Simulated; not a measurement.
# One shape, several levels: SiNH3F− (SMILES N[SiH-]F)

Aim: a comparison of 6 runs (BHLYP/STO-3G, PBE0/STO-3G, UPBE0/STO-3G, r2SCAN/STO-3G, BCCD(T)/STO-3G, CCSDTQ/STO-3G) of SiNH3F−. 

The results are computed with an electronic-structure code.

2 further runs of the same task are left out: 2 that didn't finish.

### 1 The molecule

SiNH3F− has 6 atoms, charge -1, and is taken as a singlet. As SMILES, `N[SiH-]F`. The H4–N1 distance was set to 2.028 Å, away from the relaxed value. At this shape a bond of the SMILES string is far longer than usual.

Bond lengths: N1–Si2 1.786 Å, Si2–F3 1.719 Å, N1–H5 1.021 Å, Si2–H6 1.560 Å. Angles: N1–Si2–F3 97.4°, N1–Si2–H6 102.8°, F3–Si2–H6 93.1°, Si2–N1–H5 115.3°.

### 2 The energy at BHLYP/STO-3G (run 1)

File in.yaml:

```yaml
crystal:
  periodic: [false, false, false]
  atoms:
    - symbol: N
      position_ang: [0.008833, -0.631453, -0.839146]
    - symbol: Si
      position_ang: [0.696703, -1.268203, 0.681244]
    - symbol: F
      position_ang: [2.058873, -2.058343, -0.007416]
    - symbol: H
      position_ang: [-1.421390, 0.759670, -0.473570]
    - symbol: H
      position_ang: [0.683033, -0.208043, -1.479156]
    - symbol: H
      position_ang: [1.549473, -0.071393, 1.204114]
basis:
  gaussian: {orbitals: STO-3G}
total_charge: -1
hamiltonian: {xc: {name: BHLYP}}
accuracy: high
```

On the command line:

```
$ dft run in.yaml --threads 1 --pin off --max-ram 2610MiB --events-out events.jsonl --progress --plain --runs-dir runs
```

Log:

```text
Warning: RAYON_NUM_THREADS=1 ignored (pool sized by the plan → 1); use --threads N
Functional definition: BHLYP
  name "BHLYP"
  parameter a = 0.5
  exchange = (1 - a)*b88_x + a*exact_x
  correlation = lyp_c
407 factors; integrals over basis functions are off by at most 3.5e-8 eV
mean field evaluation 1: about -11959.2401 eV, gradient 3.6e1 eV
mean field evaluation 2: about -11944.4172 eV, gradient 7.5e1 eV
mean field evaluation 4: about -11969.7357 eV, gradient 1.8e1 eV
mean field evaluation 8: about -11970.8701 eV, gradient 3.1e-1 eV
mean field evaluation 16: about -11970.8711 eV, gradient 4.0e-5 eV
mean field -11970.87110322 eV, -439.9213988956 hartree, gradient 5.7e-8 eV, S^2 0.000000; 0 other end points of the search recorded, 0 dependent functions left out
reference -11970.87112233 eV, -439.9213995977 hartree; 17, 17 occupied and 5, 5 virtual orbitals, 407 factors
Total energy: -11970.87112233 eV, -439.9213995977 hartree
```

Wall time 1.5 s (1 thread of Arm Neoverse V1, shared host); peak memory 0.099 GiB.

### 3 A single-point energy at PBE0/STO-3G (run 2)

File in.yaml:

```yaml
crystal:
  periodic: [false, false, false]
  atoms:
    - {symbol: "N", position_ang: [0.008833, -0.631453, -0.839146]}
    - {symbol: Si, position_ang: [0.696703, -1.268203, 0.681244]}
    - {symbol: F, position_ang: [2.058873, -2.058343, -0.007416]}
    - {symbol: H, position_ang: [-1.421390, 0.759670, -0.473570]}
    - {symbol: H, position_ang: [0.683033, -0.208043, -1.479156]}
    - {symbol: H, position_ang: [1.549473, -0.071393, 1.204114]}
basis:
  gaussian: {orbitals: STO-3G}
total_charge: -1
accuracy: high
hamiltonian: {xc: {name: PBE0}}
magnetization: {spin_polarized: false, initial_magnetization: 0}
```

On the command line:

```
$ dft run in.yaml --threads 1 --pin off --max-ram 2610MiB --events-out events.jsonl --progress --plain --runs-dir runs
```

Log:

```text
Warning: RAYON_NUM_THREADS=1 ignored (pool sized by the plan → 1); use --threads N
Functional definition: PBE0
  name "PBE0"
  parameter a = 0.25
  parameter kappa = 0.804
  parameter beta = 0.06672455060314922
  exchange = (1 - a)*pbe_x(kappa = kappa, mu = beta*pi^2/3) + a*exact_x
  correlation = pbe_c(beta = beta)
407 factors; integrals over basis functions are off by at most 3.5e-8 eV
mean field evaluation 1: about -11942.8354 eV, gradient 5.8e1 eV
mean field evaluation 2: about -11833.9394 eV, gradient 1.7e2 eV
mean field evaluation 4: about -11957.5830 eV, gradient 4.0e1 eV
mean field evaluation 8: about -11965.7893 eV, gradient 1.4e0 eV
mean field evaluation 16: about -11965.7815 eV, gradient 5.4e-4 eV
mean field -11965.78152103 eV, -439.7343601997 hartree, gradient 1.7e-8 eV, S^2 0.000000; 0 other end points of the search recorded, 0 dependent functions left out
reference -11965.78152241 eV, -439.7343602507 hartree; 17, 17 occupied and 5, 5 virtual orbitals, 407 factors
Total energy: -11965.78152241 eV, -439.7343602507 hartree
```

Wall time 1.6 s (1 thread of Arm Neoverse V1, shared host); peak memory 0.1 GiB.

Runs 3 to 5 aren't shown in full; the table further down has their settings and results.

### 4 A single-point energy at CCSDTQ/STO-3G (run 6)

File in.yaml:

```yaml
basis:
  gaussian: {orbitals: STO-3G}
crystal:
  periodic: [false, false, false]
  atoms:
    - {symbol: N, position_ang: [0.008833, -0.631453, -0.839146]}
    - {symbol: Si, position_ang: [0.696703, -1.268203, 0.681244]}
    - {symbol: F, position_ang: [2.058873, -2.058343, -0.007416]}
    - {symbol: H, position_ang: [-1.421390, 0.759670, -0.473570]}
    - {symbol: H, position_ang: [0.683033, -0.208043, -1.479156]}
    - {symbol: H, position_ang: [1.549473, -0.071393, 1.204114]}
total_charge: -1
correlation: {method: ccsdtq, frozen_orbitals: {F: 1, H: 0, "N": 1, Si: 5}}
accuracy: high
scf: {omitted_lower_state_checks: [cluster_reference, increment]}
```

On the command line:

```
$ dft run in.yaml --threads 1 --pin off --max-ram 2610MiB --events-out events.jsonl --progress --plain --runs-dir runs
```

Log:

```text
Warning: RAYON_NUM_THREADS=1 ignored (pool sized by the plan → 1); use --threads N
[... 12 lines left out ...]
7 core orbitals not correlated: weight in the atoms' cores, before any rotation towards them, 1.000 or more for the frozen orbitals, at most 0.000 for the correlated occupied ones
[... 52 lines left out ...]
WARN: these amplitudes may be one of several solutions (largest doubles amplitude 0.50, level shift 4.29 eV)
Total energy: -11943.31228856 eV, -438.9086311367 hartree
Checks for a lower state left out: cluster_reference, increment
```

Run time: 25 s. Hardware: 1 thread of Arm Neoverse V1, shared host; peak memory 0.19 GiB.

### 5 All runs side by side

```
run           level  frozen core orbitals  energy (Eh)  wall time
  1    BHLYP/STO-3G                     –  -439.921400      1.5 s
  2     PBE0/STO-3G                     –  -439.734360      1.6 s
  3    UPBE0/STO-3G                     –  -439.752926      6.9 s
  4   r2SCAN/STO-3G                     –  -439.937195      4.5 s
  5  BCCD(T)/STO-3G                     7  -438.907646     0.34 s
  6   CCSDTQ/STO-3G                     7  -438.908631       25 s
```

### 6 Outcome

| quantity | value |
| --- | --- |
| run 6: total energy | -438.90863 Eh |
| run 6: correlation energy (7 core orbitals frozen) | -219.1 mEh |
| run 6: T1 diagnostic | 0.037 |

**Reading.** Totals of different functionals can't be ranked against each other. In runs 5, 6 the log says that unrestricted orbitals would lower the reference, so the values rest on an unstable closed-shell determinant (other closed-shell runs at this shape may share the fault). In runs 1, 2, 3, 4, 5, 6 the basis is minimal, so the values are rough. Spin contamination of the reference: run 3 ⟨S²⟩ = 0.74. Where it is this large, the reference is a mixture of spin states, and values that rest on it are in doubt. All runs together took 40 s, the longest 25 s.
